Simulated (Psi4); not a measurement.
# CH3B (SMILES B[CH]) at UMP2/def2-SVP (density fitting with def2-universal-jkfit, density fitting for correlation, sweep point 3)

Aim: the vertical ionisation energy of CH3B at UMP2/def2-SVP (density fitting with def2-universal-jkfit, density fitting for correlation, sweep point 3), from 2 runs. The job is set up through a Python script.

The results are computed with Psi4 1.11.

2 further runs of the same task are left out: 2 set aside as unsound or not needed.

### 1 The system as given

CH3B has 5 atoms, charge 0, and is taken as a triplet. As SMILES, `B[CH]`. The coordinates come from a GFN2-xTB relaxation.

Bond lengths: B1–C2 1.463 Å, B1–H3 1.182 Å, B1–H4 1.174 Å, C2–H5 1.068 Å. Angles: B1–C2–H5 150.8°, C2–B1–H3 120.4°, C2–B1–H4 121.9°, H3–B1–H4 117.7°.

### 2 A single-point energy at UMP2/def2-SVP (density fitting with def2-universal-jkfit, density fitting for correlation, sweep point 3)

The input, job.py:

```python
import psi4

psi4.set_memory(1600000000)
psi4.set_num_threads(1)
psi4.core.set_output_file('output.dat', False)

geom = psi4.geometry("""
0 3
B     -0.352450    -0.401400    -0.071360
C      0.507540     0.779550    -0.141970
H     -0.308550    -1.118250     0.866820
H     -1.104620    -0.672740    -0.931370
H      1.258080     1.412850     0.277880
units angstrom
symmetry c1
""")

psi4.set_options({
    'basis': 'def2-SVP',
    'reference': 'uhf',
    'puream': True,
    'scf_type': 'df',
    'num_frozen_docc': 2,
    'df_basis_scf': 'def2-universal-jkfit',
    'maxiter': 150,
})

e, wfn = psi4.energy('mp2', return_wfn=True)
print('E =', round(e, 9))
```

Run with:

```console
$ python job.py
```

output.dat:

```text
[...]
  Running in c1 symmetry.
[...]
  Nuclear repulsion =   22.748848453748341
[...]
  Multiplicity = 3
[...]
  Nalpha       = 8
  Nbeta        = 6
[...]
    Number of basis functions: 43
[...]
   @DF-UHF iter   1:   -64.09128266965590   -9.44961e-01   4.14461e-03 DIIS/ADIIS
[...]
   @DF-UHF iter  13:   -64.14100519242443   -1.86162e-12   6.62743e-09 DIIS
[...]
   @S^2 Observed:                2.016508532E+00
[...]
    Orbital Energies [Eh]
    ---------------------
    Alpha Occupied:
       1A    -11.264884     2A     -7.604094     3A     -0.961364
       4A     -0.698129     5A     -0.565564     6A     -0.534505
       7A     -0.431860     8A     -0.390154
    Alpha Virtual:
       9A      0.120679    10A      0.206817    11A      0.250929
      12A      0.278159    13A      0.334770    14A      0.353039
      15A      0.411517    16A      0.495829    17A      0.582278
      18A      0.652089    19A      0.717885    20A      0.834893
      21A      0.881440    22A      0.913376    23A      0.924809
      24A      1.038269    25A      1.151033    26A      1.209508
[...]
  @DF-UHF Final Energy:   -64.14100519242443
   => Energetics <=
    Nuclear Repulsion Energy =             22.7488484537483409
    One-Electron Energy =                -130.0101643372307763
    Two-Electron Energy =                  43.1203106910580090
    Total Energy =                        -64.1410051924244300
  UHF NO Occupations:
  HONO-2 :    6  A 1.9934140
  HONO-1 :    7  A 1.0000000
[...]
 Multipole Moments:
 ------------------------------------------------------------------------------------
     Multipole            Electronic (a.u.)      Nuclear  (a.u.)        Total (a.u.)
 ------------------------------------------------------------------------------------
 L = 1.  Multiply by 2.5417464519 to convert [e a0] to [Debye]
 Dipole X            :          0.2135864            0.0440709            0.2576573
 Dipole Y            :          0.5296394           -0.2968814            0.2327580
 Dipole Z            :         -0.3052524            0.4304268            0.1251744
 Magnitude           :                                                    0.3690965
[...]
```

On the terminal:

```text
E = -64.308679265
```

Wall time 2.4 s (1 thread of Intel Xeon Platinum 8488C (Sapphire Rapids), shared host); peak memory 0.18 GiB.

### 3 The doublet cation at the same level

The input, job.py:

```python
import psi4

psi4.set_memory('1600 MB')
psi4.set_num_threads(1)
psi4.set_output_file('output.dat', False)

geom = psi4.geometry("""
1 2
B     -0.352450    -0.401400    -0.071360
C      0.507540     0.779550    -0.141970
H     -0.308550    -1.118250     0.866820
H     -1.104620    -0.672740    -0.931370
H      1.258080     1.412850     0.277880
units angstrom
symmetry c1
""")

psi4.set_options({
    'reference': 'uhf',
    'puream': True,
    'scf_type': 'df',
    'num_frozen_docc': 2,
    'df_basis_scf': 'def2-universal-jkfit',
    'maxiter': 150,
})

e_tot, wfn = psi4.energy('mp2/def2-SVP', return_wfn=True)
print(f'mp2/def2-SVP energy: {e_tot:.10f} Eh')
```

Run with:

```console
$ python job.py
```

output.dat:

```text
[...]
  Running in c1 symmetry.
[...]
  Nuclear repulsion =   22.748848453748341
[...]
  Multiplicity = 2
[...]
  Nalpha       = 7
  Nbeta        = 6
[...]
    Number of basis functions: 43
[...]
   @DF-UHF iter   1:   -63.72166227905259   -5.75340e-01   5.85667e-03 ADIIS/DIIS
[...]
   @DF-UHF iter  17:   -63.79640123892616   -2.21689e-12   5.09966e-09 DIIS
[...]
   @S^2 Observed:                7.663107296E-01
[...]
    Orbital Energies [Eh]
    ---------------------
    Alpha Occupied:
       1A    -11.680486     2A     -7.890943     3A     -1.269017
       4A     -1.014801     5A     -0.833753     6A     -0.789410
       7A     -0.764286
    Alpha Virtual:
       8A     -0.294696     9A     -0.129284    10A     -0.027029
      11A      0.023075    12A      0.074757    13A      0.120364
      14A      0.134381    15A      0.178242    16A      0.249967
      17A      0.306375    18A      0.391795    19A      0.402499
      20A      0.558732    21A      0.591771    22A      0.664255
      23A      0.668789    24A      0.756166    25A      0.878673
[...]
  @DF-UHF Final Energy:   -63.79640123892616
   => Energetics <=
    Nuclear Repulsion Energy =             22.7488484537483409
    One-Electron Energy =                -125.5279126121272952
    Two-Electron Energy =                  38.9826629194527996
    Total Energy =                        -63.7964012389261583
  UHF NO Occupations:
  HONO-2 :    5  A 1.9982460
  HONO-1 :    6  A 1.9940752
[...]
 Multipole Moments:
 ------------------------------------------------------------------------------------
     Multipole            Electronic (a.u.)      Nuclear  (a.u.)        Total (a.u.)
 ------------------------------------------------------------------------------------
 L = 1.  Multiply by 2.5417464519 to convert [e a0] to [Debye]
 Dipole X            :          0.4451357            0.0440709            0.4892066
 Dipole Y            :          0.8777699           -0.2968814            0.5808885
 Dipole Z            :         -0.3606307            0.4304268            0.0697961
 Magnitude           :                                                    0.7626441
[...]
```

On the terminal:

```text
mp2/def2-SVP energy: -63.9540014735 Eh
```

Run time: 2.4 s. Hardware: 1 thread of Intel Xeon Platinum 8488C (Sapphire Rapids), shared host; peak memory 0.19 GiB.

### 4 Summary of results

At UMP2/def2-SVP (density fitting with def2-universal-jkfit, density fitting for correlation, sweep point 3), 2 core orbitals frozen:

| quantity | value |
| --- | --- |
| triplet CH3B: total energy | -64.30868 Eh |
| triplet CH3B: HOMO energy (Hartree–Fock orbitals) (highest over α and β) | -10.62 eV |
| triplet CH3B: LUMO energy (Hartree–Fock orbitals) (lowest over α and β) | 0.94 eV |
| triplet CH3B: correlation energy (2 core orbitals frozen) | -167.7 mEh |
| triplet CH3B: ⟨S²⟩ of the reference determinant | 2.017 |
| doublet cation: total energy | -63.95400 Eh |
| doublet cation: HOMO energy (Hartree–Fock orbitals) (highest over α and β) | -20.80 eV |
| doublet cation: LUMO energy (Hartree–Fock orbitals) (lowest over α and β) | -8.02 eV |
| doublet cation: correlation energy (2 core orbitals frozen) | -157.6 mEh |
| doublet cation: ⟨S²⟩ of the reference determinant | 0.766 |
| vertical ionisation energy (to the doublet cation) | 9.651 eV |

What this shows: The vertical ionisation energy comes to 9.65 eV (931 kJ/mol).
